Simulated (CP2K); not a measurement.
**C2H6Si (vinylsilane) at PBE/DZVP-MOLOPT-SR-GTH (core potential)**

What is the vertical ionisation energy of C2H6Si (vinylsilane) at PBE/DZVP-MOLOPT-SR-GTH (core potential)? 

Program for the calculation: CP2K 2026.2.

2 further runs of the same task are left out: 2 set aside as unsound or not needed. Runs told in other sessions of the task aren't counted.

## (1) The molecule

The species is C2H6Si (9 atoms), meant as a singlet with charge 0. SMILES: `C=C[SiH3]`. Geometry: relaxed at PBE0-D4/def2-TZVP.

Bond lengths: C1–C2 1.330 Å, C2–Si3 1.859 Å, C1–H4 1.087 Å, C1–H5 1.087 Å, C2–H6 1.089 Å, Si3–H7 1.488 Å, Si3–H8 1.487 Å, Si3–H9 1.488 Å. Some angles: C1–C2–Si3 123.1°, C1–C2–H6 118.1°, Si3–C2–H6 118.8°, C2–C1–H4 121.7°, C2–C1–H5 122.2°, C2–Si3–H7 110.8°, C2–Si3–H8 109.0°, C2–Si3–H9 110.8°, H4–C1–H5 116.1°, H7–Si3–H8 109.3°.

## (2) A single-point energy at PBE/DZVP-MOLOPT-SR-GTH (core potential)

File molecule.inp:

```
&GLOBAL
    PROJECT molecule
    RUN_TYPE ENERGY
    PRINT_LEVEL MEDIUM
&END GLOBAL
&FORCE_EVAL
    METHOD QUICKSTEP
    &DFT
        BASIS_SET_FILE_NAME BASIS_MOLOPT
        POTENTIAL_FILE_NAME GTH_POTENTIALS
        &QS
            METHOD GPW
            EPS_DEFAULT 1.0E-10
        &END QS
        &MGRID
            CUTOFF 400
            REL_CUTOFF 50
            NGRIDS 4
        &END MGRID
        &POISSON
            PERIODIC NONE
            POISSON_SOLVER MULTIPOLE
        &END POISSON
        &SCF
            SCF_GUESS ATOMIC
            EPS_SCF 1.0E-06
            MAX_SCF 150
            ADDED_MOS 5
            &DIAGONALIZATION
                ALGORITHM STANDARD
            &END DIAGONALIZATION
            &MIXING
                METHOD BROYDEN_MIXING
                ALPHA 0.4
                NBUFFER 8
            &END MIXING
        &END SCF
        &XC
            &XC_FUNCTIONAL PBE
            &END XC_FUNCTIONAL
        &END XC
        &PRINT
            &MOMENTS
                PERIODIC F
                REFERENCE COM
                MAX_MOMENT 1
            &END MOMENTS
            &MO ON
                ENERGIES T
                OCCUPATION_NUMBERS T
                NDIGITS 6
                &EACH
                    QS_SCF 0
                &END EACH
                ADD_LAST NUMERIC
            &END MO
            &HIRSHFELD OFF
            &END HIRSHFELD
        &END PRINT
    &END DFT
    &SUBSYS
        &CELL
            ABC 10.1 10.8 10.7
            PERIODIC NONE
        &END CELL
        &COORD
            C      3.856750     6.337100     4.155300
            C      4.499150     6.179400     5.309200
            Si     5.131050     4.534900     5.903700
            H      3.664750     5.499900     3.489700
            H      3.493750     7.305500     3.822100
            H      4.659850     7.058900     5.931200
            H      6.606250     4.573000     6.097400
            H      4.793850     3.494500     4.896300
            H      4.517250     4.172600     7.210300
        &END COORD
        &KIND C
            BASIS_SET DZVP-MOLOPT-SR-GTH-q4
            POTENTIAL GTH-PBE-q4
        &END KIND
        &KIND Si
            BASIS_SET DZVP-MOLOPT-SR-GTH-q4
            POTENTIAL GTH-PBE-q4
        &END KIND
        &KIND H
            BASIS_SET DZVP-MOLOPT-SR-GTH-q1
            POTENTIAL GTH-PBE-q1
        &END KIND
    &END SUBSYS
&END FORCE_EVAL
```

Started as:

```
$ OMP_NUM_THREADS=1 cp2k.psmp -i molecule.inp -o molecule.out
```

Log:

```text
CP2K| version string:                                       CP2K version 2026.2
[...]
 GLOBAL| Method name                                                        CP2K
[...]
 GLOBAL| Run type                                                         ENERGY
[...]
 DFT| Spin restricted Kohn-Sham (RKS) calculation                            RKS
 DFT| Multiplicity                                                             1
[...]
 DFT| Charge                                                                   0
[...]
 FUNCTIONAL| PBE:
 QS| Method:                                                                 GPW
[...]
 QS| Density cutoff [a.u.]:                                                200.0
[...]
 QS| Relative density cutoff [a.u.]:                                        25.0
[...]
                             - Atoms:                                          9
[...]
                             - Spherical basis functions:                     69
[...]
 Number of electrons:                                                         18
[...]
     1 NoMix/Diag. 0.40E+00    2.1     1.21249245       -17.8086582158 -1.78E+01
[...]
    16 Broy./Diag. 0.40E+00    2.5     0.00000073       -18.8110157095 -1.63E-06
  *** SCF run converged in    16 steps ***
[...]
  Overlap energy of the core charge distribution:               0.00000199686816
  Self energy of the core charge distribution:                -45.39085203488779
  Core Hamiltonian energy:                                     13.48427266110007
  Hartree energy:                                              19.87633683434123
  Exchange-correlation energy:                                 -6.78077516696843
  Total energy:                                               -18.81101570954675
[...]
                     Mulliken Population Analysis
 #  Atom  Element  Kind  Atomic population                           Net charge
       1     C        1          4.101727                             -0.101727
       2     C        1          4.143987                             -0.143987
       3     Si       2          4.094104                             -0.094104
       4     H        3          0.944253                              0.055747
       5     H        3          0.940825                              0.059175
       6     H        3          0.934848                              0.065152
       7     H        3          0.945521                              0.054479
       8     H        3          0.948858                              0.051142
       9     H        3          0.945876                              0.054124
 # Total charge                             18.000000                 -0.000000
[...]
  Dipole moment [Debye]
    X= -0.2322375E+00 Y=  0.4950139E+00 Z= -0.2682414E+00  Total=      0.6090373
 ENERGY| Total FORCE_EVAL ( QS ) energy [hartree]            -18.811015709546748
[...]
```

Wall time 44 s (1 thread of AMD EPYC 7B13 (Zen 3), shared host); peak memory 1.7 GiB.

## (3) The doublet cation

File gas.inp:

```
&GLOBAL
  PROJECT_NAME gas
  RUN_TYPE ENERGY
  PRINT_LEVEL MEDIUM
&END

&FORCE_EVAL
  METHOD QS
  &DFT
    BASIS_SET_FILE_NAME BASIS_MOLOPT
    POTENTIAL_FILE_NAME GTH_POTENTIALS
    CHARGE 1
    MULTIPLICITY 2
    UKS T
    # Quickstep
    &QS
      METHOD GPW
      EPS_DEFAULT 1.0E-10
    &END
    &MGRID
      CUTOFF 400
      REL_CUTOFF 50
      NGRIDS 4
    &END
    &POISSON
      PERIODIC NONE
      POISSON_SOLVER MULTIPOLE
    &END
    # self-consistent field
    &SCF
      SCF_GUESS ATOMIC
      EPS_SCF 1.0E-05
      MAX_SCF 40
      &OT
        MINIMIZER DIIS
        PRECONDITIONER FULL_ALL
      &END
      &OUTER_SCF
        EPS_SCF 1.0E-05
        MAX_SCF 2
      &END
    &END
    # functional
    &XC
      &XC_FUNCTIONAL PBE
      &END
    &END
    &PRINT
      &MOMENTS
        PERIODIC F
        REFERENCE COM
        MAX_MOMENT 1
      &END
      &MO_CUBES
        NLUMO 2
        NHOMO -1
        WRITE_CUBE F
      &END
      &HIRSHFELD OFF
      &END
    &END
  &END
  # structure
  &SUBSYS
    &CELL
      ABC 10.1 10.8 10.7
      PERIODIC NONE
    &END
    &COORD
      C     -0.713700     0.870200    -1.048300
      C     -0.071300     0.712500     0.105600
      Si     0.560600    -0.932000     0.700100
      H     -0.905700     0.033000    -1.713900
      H     -1.076700     1.838600    -1.381500
      H      0.089400     1.592000     0.727600
      H      2.035800    -0.893900     0.893800
      H      0.223400    -1.972400    -0.307300
      H     -0.053200    -1.294300     2.006700
    &END
    &TOPOLOGY
      &CENTER_COORDINATES
      &END
    &END
    &KIND C
      BASIS_SET DZVP-MOLOPT-SR-GTH-q4
      POTENTIAL GTH-PBE-q4
    &END
    &KIND Si
      BASIS_SET DZVP-MOLOPT-SR-GTH-q4
      POTENTIAL GTH-PBE-q4
    &END
    &KIND H
      BASIS_SET DZVP-MOLOPT-SR-GTH-q1
      POTENTIAL GTH-PBE-q1
    &END
  &END
&END
```

Started as:

```
$ OMP_NUM_THREADS=1 cp2k.psmp -i gas.inp -o gas.out
```

Log (excerpt; [...] marks lines left out):

```text
CP2K| version string:                                       CP2K version 2026.2
[...]
 GLOBAL| Method name                                                        CP2K
[...]
 GLOBAL| Run type                                                         ENERGY
[...]
 DFT| Spin unrestricted (spin-polarized) Kohn-Sham calculation               UKS
 DFT| Multiplicity                                                             2
[...]
 DFT| Charge                                                                   1
[...]
 FUNCTIONAL| PBE:
 QS| Method:                                                                 GPW
[...]
 QS| Density cutoff [a.u.]:                                                200.0
[...]
 QS| Relative density cutoff [a.u.]:                                        25.0
[...]
                             - Atoms:                                          9
[...]
                             - Spherical basis functions:                     69
[...]
 Number of electrons:                                                          9
[...]
     1 OT DIIS     0.15E+00    3.8     0.10989618       -16.1216533799 -1.61E+01
[...]
     3 OT DIIS     0.15E+00    4.2     0.00000919       -18.4445034971 -6.52E-07
  *** SCF run converged in     3 steps ***
[...]
  Overlap energy of the core charge distribution:               0.00000199686816
  Self energy of the core charge distribution:                -45.39085203488779
  Core Hamiltonian energy:                                     13.21260946788469
  Hartree energy:                                              20.20297154880478
  Exchange-correlation energy:                                 -6.46923447572543
  Total energy:                                               -18.44450349705558
[...]
                     Mulliken Population Analysis
 #  Atom  Element  Kind  Atomic population (alpha,beta) Net charge  Spin moment
       1     C        1         2.149171     1.701557     0.149272     0.447614
       2     C        1         2.141136     1.832151     0.026712     0.308985
       3     Si       2         1.919078     1.862192     0.218729     0.056886
       4     H        3         0.443025     0.456040     0.100934    -0.013015
[...]
  Dipole moment [Debye]
    X= -0.6720278E+00 Y=  0.1449983E+01 Z= -0.7657685E+00  Total=      1.7721384
[...]
 HOMO - LUMO gap [eV] :    0.722279
 ENERGY| Total FORCE_EVAL ( QS ) energy [hartree]            -18.444503497055582
[...]
```

Wall time 3 min (1 thread of AMD EPYC 7B13 (Zen 3), shared host); peak memory 1.2 GiB.

## (4) Outcome

At PBE/DZVP-MOLOPT-SR-GTH (core potential):

| quantity | value |
| --- | --- |
| singlet C2H6Si: total energy | -18.81102 Eh |
| singlet C2H6Si: dipole moment | 0.61 D |
| singlet C2H6Si: HOMO energy | -6.75 eV |
| singlet C2H6Si: LUMO energy | -1.28 eV |
| singlet C2H6Si: HOMO–LUMO gap | 5.47 eV |
| doublet cation: total energy | -18.44450 Eh |
| doublet cation: HOMO energy (highest over α and β) | -13.83 eV |
| doublet cation: LUMO energy (lowest over α and β) | -13.11 eV |
| doublet cation: ⟨S²⟩ | 0.753 |
| vertical ionisation energy (to the doublet cation) | 9.973 eV |

In words: Removing an electron at fixed nuclei costs 9.97 eV (230 kcal/mol). The negative HOMO energy of the first species, 6.75 eV, lies 3.22 eV below that difference.
